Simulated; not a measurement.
Input file for the program: R-RI-MP2/aug-cc-pV(T+d)Z on CH3Cl (SMILES CCl) with ghost functions, monomers drawn apart or pushed together. Files ending in .json are basis or fitting sets from the Basis Set Exchange.

Input:
```yaml
crystal:
  periodic: [false, false, false]
  atoms:
    - {symbol: C, position_ang: [0.97991207, 0.48506851, -0.20187749]}
    - {symbol: Cl, position_ang: [1.16564603, -1.25024077, 0.23434280]}
    - {symbol: H, position_ang: [0.16697988, 0.56429505, -0.91666942]}
    - {symbol: H, position_ang: [0.75548025, 1.03590559, 0.70651581]}
    - {symbol: H, position_ang: [1.91430297, 0.82080869, -0.64034747]}
basis:
  gaussian:
    orbitals: aug-cc-pV_T+d_Z.json
    fitting: {mean_field: def2-universal-JKFIT, correlation: aug-cc-pVTZ-RIFIT.json}
    ghost_atoms:
      - {symbol: C, position_ang: [0.40875547, -0.12653756, 4.13280311]}
      - {symbol: O, position_ang: [0.25719458, 1.05411777, 3.96516379]}
      - {symbol: H, position_ang: [-0.43429773, -0.83924891, 4.08067617]}
      - {symbol: H, position_ang: [1.39851272, -0.56493686, 4.35551323]}
magnetization: {spin_polarized: false}
correlation: {method: mp2, electrons: outside_noble_gas}
scf: {lower_state_search: off}
```

Program output:

```
WARN dft: RAYON_NUM_THREADS=1 ignored (pool sized by the plan → 1); use --threads N
Functional definition: HF
these checks for a lower state are left out or cut short: stability, starts, cluster_reference, orbital_swaps, neighbouring_geometries, increment
integrals: 0.33 GiB planned
445 factors; integrals over basis functions are off by at most 1.4e0 eV
mean field: 0.55 GiB planned
mean field evaluation 1: about -13581.8331 eV, gradient 1.6e1 eV
mean field evaluation 2: about -13582.4818 eV, gradient 4.5e0 eV
mean field evaluation 4: about -13582.5535 eV, gradient 4.4e-1 eV
mean field -13582.55400095 eV, -499.1496529490 hartree, gradient 2.3e-6 eV, S^2 0.000000; 0 other end points of the search recorded, 0 dependent functions left out
6 core orbitals not correlated
695 factors; their error is unknown
reference -13582.55400095 eV, -499.1496529490 hartree; 7, 7 occupied and 295, 295 virtual orbitals, 695 factors
second order -10.36619482 eV of doubles, -0.00000000 eV of singles
Total energy: -13592.92019577 eV, -499.5306035823 hartree
Checks for a lower state left out: stability, starts, cluster_reference, orbital_swaps, neighbouring_geometries, increment
```

The run converged.

Cost: roughly 2.3 core-seconds.
